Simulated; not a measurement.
Reaction: C2H4O2 (methyl formate, SMILES COC=O) → C2H3O2 (SMILES [CH2]OC=O, doublet) + H (doublet) (the C-H bond breaks)
Each species at its own B3LYP-D3(BJ)/def2-TZVP minimum, one conformer.

Property: bond dissociation energy (enthalpy at 298 K, B3LYP-D3(BJ) rigid-rotor harmonic-oscillator terms), in kcal/mol. Radicals and triplets start from unrestricted determinants; spin-orbit coupling is neglected. CBS(X,Y): correlation extrapolated as X^-3, Hartree-Fock from the larger set. A bracket is a step between two methods taken in the basis named. The functionals are non-relativistic, so their misses hold any scalar relativity. Double hybrids freeze cores in their MP2 part. 'core' is core correlation in cc-pwCVTZ, 'X2C' scalar relativity in cc-pVTZ-DK, both at CCSD(T). For partners of very few electrons the exact lower level stands in for a higher one.

CCSD(T)/CBS(cc-pVTZ,cc-pVQZ) + [CCSDT(Q) - CCSD(T)]/cc-pVDZ + core + X2C gives 100.2 kcal/mol.

**Question.** How far off this value is PBE/def2-TZVPD, in which direction, and which of these levels come nearer: r2SCAN/def2-TZVPD, B3LYP/def2-TZVPD, PBE0/def2-TZVPD, wB97M-V/def2-TZVPD, B2PLYP/def2-TZVPD, CCSD(T)/CBS(cc-pVTZ,cc-pVQZ) + core + X2C?

**Answer.** PBE gives 93.8 kcal/mol, 6.4 kcal/mol below it. Differences of the others: r2SCAN/def2-TZVPD -6.6; B3LYP/def2-TZVPD -3.8; PBE0/def2-TZVPD -5.3; wB97M-V/def2-TZVPD -1.4; B2PLYP/def2-TZVPD -3.2; CCSD(T)/CBS(cc-pVTZ,cc-pVQZ) + core + X2C 0.1 kcal/mol. Nearer than PBE: B3LYP/def2-TZVPD, PBE0/def2-TZVPD, wB97M-V/def2-TZVPD, B2PLYP/def2-TZVPD, CCSD(T)/CBS(cc-pVTZ,cc-pVQZ) + core + X2C.
